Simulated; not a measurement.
bcc Fe

The numbers are results of PBE (plane waves, PAW), not measurements.

Run with plane-wave cutoff 500 eV, 20×20×1 k mesh (along the axes of the cell as run), Fermi–Dirac smearing 0.1 eV, scalar-relativistic PAW data made under PBE.

Cell: relaxed at this level.

surface energy of the (100) face: 2.58 J/m²
work function of the (100) face: 3.91 eV

The slab of 10 atoms is relaxed and unreconstructed.

Static lattice: no zero-point or thermal effects.
